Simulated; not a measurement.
**Cohesive energy of Te3As2 (C2/m, No. 12) at several levels of theory**

No measured value is used here.

Put these levels in order of the cohesive energy that they give for Te3As2 (C2/m, No. 12), smallest first: HSE06, PBE-D3(BJ), r²SCAN+rVV10.

HSE06 (2.41 eV/atom), r²SCAN+rVV10 (2.73 eV/atom), PBE-D3(BJ) (3.08 eV/atom)

Unless a cell is named, each level is at its own relaxed cell (PBE-D3(BJ) 27.47, r²SCAN+rVV10 29.25, HSE06 30.47 Å³/atom).

Free atoms are spin-polarised, in the lowest state found; at levels without +SOC their spin–orbit coupling is left out.  Density-functional levels without +SOC have no spin–orbit coupling, which shifts binding energies of heavy elements. HSE06: the cell comes from a level without a dispersion term, which matters for the spacing of layers, chains or molecules. Each level is taken at its own relaxed cell. Cutoffs and k meshes differ between the levels. The program's density-functional and Hartree–Fock values are scalar-relativistic unless marked +SOC, with PAW data made under PBE.
